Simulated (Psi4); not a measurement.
# C4H8 (SMILES C=CCC): PBE0/6-31G(d) (spherical functions)

Aim: the energy change on altering one bond length of C4H8 at PBE0/6-31G* (spherical functions), from 2 runs. 

Program for the calculation: Psi4 1.11.

## Step 1: The structure to begin with

The species is C4H8 (12 atoms), meant as a singlet with charge 0. SMILES: `C=CCC`. Geometry: relaxed at PBE0-D4/def2-TZVP. This is one conformer, not always the lowest.

Bond lengths: C1–C2 1.325 Å, C2–C3 1.492 Å, C3–C4 1.525 Å, C1–H5 1.086 Å, C1–H6 1.084 Å, C2–H7 1.090 Å, C3–H8 1.094 Å, C3–H9 1.097 Å, C4–H10 1.093 Å, C4–H11 1.092 Å, C4–H12 1.092 Å. Some angles: C1–C2–C3 125.3°, C2–C3–C4 112.5°, C1–C2–H7 118.9°, C3–C2–H7 115.8°, C2–C1–H5 121.3°, C2–C1–H6 121.7°, C2–C3–H8 109.5°, C2–C3–H9 109.0°, C4–C3–H8 110.2°, C4–C3–H9 108.9°.

## Step 2: Energy and forces at PBE0/6-31G(d) (spherical functions)

File c4h8.dat:

```
memory 1600 mb

molecule {
  0 1
  C     -0.19426385     3.59992827     1.05975841
  C      0.61926325     1.68128933    -0.32937926
  C     -0.84281785    -0.66612846    -0.87966751
  C      0.48792729    -3.03905755     0.06840809
  H     -2.06528168     3.58896786     1.90314318
  H      0.96924053     5.25022609     1.40274370
  H      2.51333575     1.76708290    -1.13326876
  H     -2.72555199    -0.51929674    -0.03703863
  H     -1.12060759    -0.82562134    -2.92794166
  H      2.36820478    -3.22122715    -0.76817367
  H      0.71847387    -2.98387755     2.11894990
  H     -0.58260256    -4.73697648    -0.41347208
  units au
  symmetry c1
  no_reorient
  no_com
}

set {
  basis                6-31G*
  puream               true
  e_convergence        1e-09
  d_convergence        1e-08
  scf_type             pk
  dft_radial_points    99
  dft_spherical_points 590
}

e_tot = gradient('pbe0')
```

Launch:

```
$ psi4 -i c4h8.dat -o c4h8.out -n 1
```

c4h8.out:

```text
[...]
  Running in c1 symmetry.
[...]
  Nuclear repulsion =  117.580101145609092
[...]
  Multiplicity = 1
[...]
  Nalpha       = 16
  Nbeta        = 16
[...]
    Number of basis functions: 72
[...]
   @RKS iter   1:  -156.72743085788599   -3.79386e-01   9.89545e-03 DIIS/ADIIS
[...]
   @RKS iter  11:  -157.01331963302601   -6.30962e-12   5.15023e-09 DIIS
[...]
    Orbital Energies [Eh]
    ---------------------
    Doubly Occupied:
       1A    -10.224426     2A    -10.222607     3A    -10.211779
       4A    -10.211395     5A     -0.820644     6A     -0.745375
       7A     -0.641406     8A     -0.564374     9A     -0.480214
      10A     -0.450417    11A     -0.433138    12A     -0.387828
      13A     -0.380822    14A     -0.347708    15A     -0.339002
      16A     -0.260915
[...]
  @RKS Final Energy:  -157.01331963302601
   => Energetics <=
    Nuclear Repulsion Energy =            117.5801011456090919
    One-Electron Energy =                -442.4483226887414844
    Two-Electron Energy =                 186.4604219416001172
    DFT Exchange-Correlation Energy =     -18.6055200314937395
    Empirical Dispersion Energy =           0.0000000000000000
    VV10 Nonlocal Energy =                  0.0000000000000000
    Total Energy =                       -157.0133196330260148
[...]
 Multipole Moments:
 ------------------------------------------------------------------------------------
     Multipole            Electronic (a.u.)      Nuclear  (a.u.)        Total (a.u.)
 ------------------------------------------------------------------------------------
 L = 1.  Multiply by 2.5417464519 to convert [e a0] to [Debye]
 Dipole X            :         -0.4924310            0.4958642            0.0034332
 Dipole Y            :         -7.8980947            7.7754671           -0.1226276
 Dipole Z            :          0.2820154           -0.3403396           -0.0583243
 Magnitude           :                                                    0.1358346
[...]
  -Total Gradient:
     Atom            X                  Y                   Z
    ------   -----------------  -----------------  -----------------
       1        0.001778265474    -0.004115279432    -0.003016893506
       2       -0.002956589339     0.002784488727     0.002708829316
       3        0.000512308840     0.000444504677     0.000779754393
       4        0.000080203185     0.000451611874    -0.000162567356
       5        0.001554870827    -0.000496120952    -0.000965549981
       6       -0.000737558683    -0.001915114057    -0.000645035234
       7       -0.001506574931     0.000130795527     0.000784019063
       8        0.001892470408     0.000131065188    -0.000685713753
       9        0.000576592071     0.000450710193     0.001962842158
      10       -0.001930361141     0.000316185543     0.000819618480
      11       -0.000271275623    -0.000006025951    -0.002013184872
      12        0.001007866268     0.001823930239     0.000433847512
[...]
```

It took 37 s on 1 thread of Intel Xeon Platinum 8259CL at 2.50GHz (Skylake/Cascade Lake), shared host; peak memory 0.91 GiB.

## Step 3: The distorted shape at the same level

File c4h8.json:

```json
{
 "schema_name": "qcschema_input",
 "schema_version": 1,
 "molecule": {
  "schema_name": "qcschema_molecule",
  "schema_version": 2,
  "symbols": ["C", "C", "C", "C", "H", "H", "H", "H", "H", "H", "H", "H"],
  "geometry": [0.37058852, 3.55587686, 0.80695463, 1.18411562, 1.63723793, -0.58218305, -0.27796548, -0.71017986, -1.13247129, 1.05277965, -3.08310896, -0.1843957, -1.50042931, 3.54491645, 1.6503394, 1.5340929, 5.20617469, 1.14993992, 3.07818811, 1.72303149, -1.38607254, -2.72555199, -0.51929674, -0.03703863, -0.55575523, -0.86967275, -3.18074544, 2.93305715, -3.26527856, -1.02097745, 1.28332624, -3.02792896, 1.86614612, -0.0177502, -4.78102788, -0.66627586],
  "molecular_charge": 0,
  "molecular_multiplicity": 1,
  "fix_symmetry": "c1",
  "fix_com": true,
  "fix_orientation": true
 },
 "driver": "gradient",
 "model": {
  "method": "pbe0",
  "basis": "6-31G*"
 },
 "keywords": {
  "puream": true,
  "e_convergence": 1e-09,
  "d_convergence": 1e-08,
  "scf_type": "pk",
  "dft_radial_points": 99,
  "dft_spherical_points": 590,
  "scf_properties": ["MULLIKEN_CHARGES", "WIBERG_LOWDIN_INDICES", "QUADRUPOLE"]
 }
}
```

Launch:

```
$ psi4 --qcschema c4h8.json -n 1 --memory 1600MB
```

stdout, cut to the lines that bear on the results:

```text
[...]
  Running in c1 symmetry.
[...]
  Nuclear repulsion =  116.438711393801285
[...]
  Multiplicity = 1
[...]
  Nalpha       = 16
  Nbeta        = 16
[...]
    Number of basis functions: 72
[...]
   @RKS iter   1:  -156.67782506195348   -4.50906e-01   9.99941e-03 ADIIS/DIIS
[...]
   @RKS iter  11:  -156.97712708432226   -6.82121e-12   6.97174e-09 DIIS
[...]
    Orbital Energies [Eh]
    ---------------------
    Doubly Occupied:
       1A    -10.254406     2A    -10.227688     3A    -10.215408
       4A    -10.212844     5A     -0.818258     6A     -0.746325
       7A     -0.638237     8A     -0.555355     9A     -0.480305
      10A     -0.444534    11A     -0.431707    12A     -0.391018
      13A     -0.381017    14A     -0.343970    15A     -0.319638
      16A     -0.262629
[...]
  @RKS Final Energy:  -156.97712708432226
   => Energetics <=
    Nuclear Repulsion Energy =            116.4387113938012845
    One-Electron Energy =                -440.1407647547370061
    Two-Electron Energy =                 185.2582961544001705
    DFT Exchange-Correlation Energy =     -18.5333698777866864
    Empirical Dispersion Energy =           0.0000000000000000
    VV10 Nonlocal Energy =                  0.0000000000000000
    Total Energy =                       -156.9771270843222624
[...]
 Multipole Moments:
[...]
  -Total Gradient:
     Atom            X                  Y                   Z
    ------   -----------------  -----------------  -----------------
       1        0.000789919177    -0.005072004573    -0.003052448670
       2        0.005373224888     0.002787186730    -0.001226395752
       3        0.063494971063    -0.003778696296    -0.029774697010
       4        0.006760912696    -0.000519085716    -0.003075710258
       5        0.001267243585     0.000189026208    -0.000512098033
       6       -0.001069215815    -0.001962185871    -0.000459153234
       7       -0.001498055658     0.001301289903     0.001469710939
       8       -0.079334873950     0.006168081398     0.036513044850
       9        0.006256664034     0.000129041940    -0.000561893928
      10       -0.002254960908    -0.000899127982     0.001865755865
      11       -0.000509994712     0.000096018478    -0.001637219944
      12        0.000724358724     0.001560677977     0.000451671329
[...]
```

Wall time 35 s (1 thread of Intel Xeon Platinum 8259CL at 2.50GHz (Skylake/Cascade Lake), shared host); peak memory 0.92 GiB.

## Step 4: Summary of results

Level: PBE0/6-31G* (spherical functions).

```
                                                         quantity          value
                                        first shape: total energy  -157.01332 Eh
                                       first shape: dipole moment         0.35 D
                                         first shape: HOMO energy       -7.10 eV
                                         first shape: LUMO energy        0.95 eV
                                       first shape: HOMO–LUMO gap        8.05 eV
                            first shape: largest force on an atom     0.278 eV/Å
                                    distorted shape: total energy  -156.97713 Eh
                                   distorted shape: dipole moment         0.54 D
                                     distorted shape: HOMO energy       -7.15 eV
                                     distorted shape: LUMO energy        0.90 eV
                                   distorted shape: HOMO–LUMO gap        8.05 eV
                        distorted shape: largest force on an atom     4.502 eV/Å
energy change with the C3–H8 bond stretched from 1.094 to 1.423 Å       0.985 eV
```

With the C3–H8 bond stretched from 1.094 to 1.423 Å the energy rises by 0.98 eV (22.7 kcal/mol). The first shape isn't relaxed at this level, so the change isn't measured from a minimum. The largest force (first shape) is 0.28 eV/Å: the shape isn't a stationary point for this species at this level. Mulliken charges (distorted shape) run from -0.52 on C4 to +0.19 on H11.
